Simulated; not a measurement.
Conformers and stereoisomers of C₄H₆F₂, SMILES `CC=C(F)CF`, each relaxed with PBE0-D4/def2-TZVP. CBS adds the triple-zeta coupled-cluster correction to the MP2 limit.

Not all of them had a frequency check.

Conformer A:

Z-matrix (Å, degrees):
```
C
C 1 1.490
H 1 1.086 2 112.9
H 1 1.094 2 110.2 3 121.3
H 1 1.094 2 110.2 3 -121.3
C 2 1.321 1 128.6 3 0.0
H 2 1.087 1 117.0 3 -180.0
C 6 1.492 2 133.9 1 0.0
F 6 1.354 2 119.0 1 -179.9
F 8 1.372 6 113.3 2 0.4
H 8 1.096 6 109.1 2 -120.7
H 8 1.096 6 109.1 2 121.4
```

Conformer B:

Z-matrix (Å, degrees):
```
C
C 1 1.489
H 1 1.094 2 110.8
H 1 1.094 2 110.8 3 118.4
H 1 1.090 2 111.7 3 -120.8
C 2 1.319 1 125.3 3 120.6
H 2 1.084 1 119.1 3 -59.4
C 6 1.490 2 128.2 1 -180.0
F 6 1.348 2 122.0 1 -0.0
F 8 1.372 6 111.0 2 -0.1
H 8 1.096 6 110.0 2 120.3
H 8 1.096 6 110.0 2 -120.4
```

**Question.** Which is lowest in electronic energy at CCSD(T)/CBS (frozen core, def2 sets), and by how much? (An estimate is asked.)

**Answer.** The program gave: B; A lies 11.6 kJ/mol higher.

**Question.** Give the energies relative to B (kJ/mol) with B3LYP-D4/def2-TZVPP, ωB97X-V/def2-TZVPP, PBE/def2-TZVPP, HF/def2-TZVPP, HF/def2-QZVPP, MP2/def2-QZVPP, SCS-MP2/def2-QZVPP. (Best estimate.)

**Answer.** Computed: 
```csv
level,A
B3LYP-D4/def2-TZVPP,10.8
ωB97X-V/def2-TZVPP,11.6
PBE/def2-TZVPP,11.4
HF/def2-TZVPP,13.6
HF/def2-QZVPP,13.7
MP2/def2-QZVPP,12.3
SCS-MP2/def2-QZVPP,12.2
```

B3LYP here is the variant with VWN-RPA as its local correlation; programs differ in this.

Wall-clock times of runs on species here (12 atoms): PBE0-D4/def2-TZVPP single point (2 runs), 3.5 to 4.9 s each; wB97X-V/def2-TZVPP single point (2 runs), 9 to 13 s each; PBE0-D4/def2-TZVP relaxation (2 runs), 33 to 43 s each; CCSD(T)/def2-TZVPP single point (2 runs), 6.1 to 8.4 min each. They ran on 4 threads of Arm Neoverse V1 (where recorded). Some hosts were shared, so the times are rough. The program was a development build.
